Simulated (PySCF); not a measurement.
Geometries of 2 isomers of C3H3N3, from PBE0-D3(BJ)/def2-SVP geometry optimisation, gas phase (PySCF). One conformer each, no zero-point energy, no frequencies.

Question: Which isomer lies lower at this level?
A.
```xyz
9
angstrom
C      1.209   -0.395   -0.257
N      0.212   -1.234   -0.521
C     -0.993   -0.781   -0.189
N     -1.247    0.402    0.363
C     -0.172    1.153    0.579
N      1.080    0.809    0.291
H      2.224   -0.725   -0.511
H     -1.849   -1.438   -0.386
H     -0.331    2.139    1.032
```
B.
```xyz
9
angstrom
C     -0.748   -0.713    0.293
C     -1.001    0.645    0.080
N     -0.033    1.476   -0.283
N      1.184    0.997   -0.441
C      1.387   -0.300   -0.230
N      0.472   -1.198    0.136
H     -1.545   -1.405    0.593
H     -1.998    1.079    0.202
H      2.414   -0.651   -0.375
```

Answer: A. That is 1,3,5-triazine, `c1ncncn1`, 27.9 kcal/mol below the other.

| SMILES | atoms numbered as above | E (Eh) | relative (kcal/mol) | relative (kJ/mol) | dipole (D) |
| --- | --- | --- | --- | --- | --- |
| c1ncncn1 | [cH:1]1[n:2][cH:3][n:4][cH:5][n:6]1 | -279.84370 | 0.0 | 0.0 | 0.00 |
| c1cnncn1 | [cH:1]1[cH:2][n:3][n:4][cH:5][n:6]1 | -279.79931 | 27.9 | 116.5 | 2.59 |

As drawn, the higher has an N–N linkage, which the lower lacks.

Of two timed runs behind this (PBE0-D3(BJ)/def2-SVP geometry optimisation; inputs of 9 atoms), the shorter needed 27 s of wall time and the longer 47 s, on one thread of Arm Neoverse N1 or Arm Neoverse V1. The hosts were shared, so the times are rough.
